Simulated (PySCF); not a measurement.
# [PH4]+ (phosphonium) at MP2/STO-6G

Aim: the energy change on altering one bond length of [PH4]+ (phosphonium) at MP2/STO-6G, from 2 runs. 

The results are computed with PySCF 2.14.0.

15 further runs of the same task are left out: 2 that didn't finish, 13 set aside as unsound or not needed.

## Step 1: Starting point

The species is [PH4]+ (5 atoms), meant as a singlet with charge +1. As SMILES, `[PH4+]`. The coordinates come from a GFN2-xTB relaxation.

Bond lengths: P1–H2 1.375 Å, P1–H3 1.375 Å, P1–H4 1.375 Å, P1–H5 1.375 Å. Angles: H2–P1–H3 109.5°, H2–P1–H4 109.5°, H2–P1–H5 109.5°, H3–P1–H4 109.5°, H3–P1–H5 109.5°, H4–P1–H5 109.5°.

## Step 2: The energy at MP2/STO-6G

The input, geometry.xyz:

```xyz
5

P     -0.000020     0.000000     0.000050
H      1.357460    -0.061330     0.210450
H     -0.617320    -1.016050     0.691010
H     -0.261860    -0.133750    -1.343340
H     -0.478250     1.211140     0.441830
```

The input, run.py:

```python
from pyscf import gto, mp

molecule = gto.M(
    atom='geometry.xyz',
    charge=1,
    basis='sto-6g',
    verbose=3,
    spin=0,
    max_memory=1860,
)

hf = molecule.RHF()
hf.conv_tol = 1e-10
hf.kernel()
if not hf.converged:
    hf = hf.newton().run(hf.mo_coeff, hf.mo_occ)

pt = mp.MP2(hf, frozen=5).run()
e_final = pt.e_tot
print('E(%s) = %.9f' % ('MP2', e_final))
```

Started as:

```console
$ OMP_NUM_THREADS=1 python run.py
```

The log of the run:

```text
converged SCF energy = -341.662807871712
E(RMP2) = -341.709920441136  E_corr = -0.0471125694237202
E(SCS-RMP2) = -341.718792612254  E_corr = -0.0559847405419646
E(MP2) = -341.709920441
```

Run time: 0.68 s. Hardware: 1 thread of Arm Neoverse V1, shared host; peak memory 0.14 GiB.

## Step 3: The distorted shape

The input, calc.py:

```python
from pyscf import gto, mp

system = gto.M(
    atom=[
    ('P', (0.052343, 0.026747, 0.268701)),
    ('H', (1.409823, -0.034583, 0.479101)),
    ('H', (-0.564957, -0.989303, 0.959661)),
    ('H', (-0.261860, -0.133750, -1.343340)),
    ('H', (-0.425887, 1.237887, 0.710481)),
],
    basis='sto-6g',
    max_memory=1860,
    verbose=3,
    charge=1,
)

myscf = system.RHF()
myscf.conv_tol = 1e-10
myscf.kernel()
if not myscf.converged:
    myscf = myscf.newton().run(myscf.mo_coeff, myscf.mo_occ)

pt = mp.MP2(myscf, frozen=5).run()
etot = pt.e_tot
print('E = %.10f Eh' % etot)
```

Started as:

```console
$ OMP_NUM_THREADS=1 python calc.py
```

The log of the run:

```text
converged SCF energy = -341.630431774698
E(RMP2) = -341.683501782087  E_corr = -0.0530700073890791
E(SCS-RMP2) = -341.693310237433  E_corr = -0.062878462735871
E = -341.6835017821 Eh
```

Run time: 0.68 s. Hardware: 1 thread of Arm Neoverse V1, shared host; peak memory 0.14 GiB.

## Step 4: Results

Level: MP2/STO-6G, 5 core orbitals frozen.

```
                                                         quantity          value
                                        first shape: total energy  -341.70992 Eh
                 first shape: HOMO energy (Hartree–Fock orbitals)      -22.62 eV
                 first shape: LUMO energy (Hartree–Fock orbitals)        4.78 eV
               first shape: HOMO–LUMO gap (Hartree–Fock orbitals)       27.40 eV
         first shape: correlation energy (5 core orbitals frozen)      -47.1 mEh
                                    distorted shape: total energy  -341.68350 Eh
             distorted shape: HOMO energy (Hartree–Fock orbitals)      -20.62 eV
             distorted shape: LUMO energy (Hartree–Fock orbitals)        0.93 eV
           distorted shape: HOMO–LUMO gap (Hartree–Fock orbitals)       21.55 eV
     distorted shape: correlation energy (5 core orbitals frozen)      -53.1 mEh
energy change with the P1–H4 bond stretched from 1.375 to 1.650 Å       0.719 eV
```

In words: With the P1–H4 bond stretched from 1.375 to 1.650 Å the energy rises by 0.72 eV (16.6 kcal/mol). The first shape isn't relaxed at this level, so the change isn't measured from a minimum. The minimal basis adds a large error of its own. Mulliken charges (distorted shape) of the mean-field density run from +0.06 on H2 to +0.67 on P1; they depend strongly on the basis.
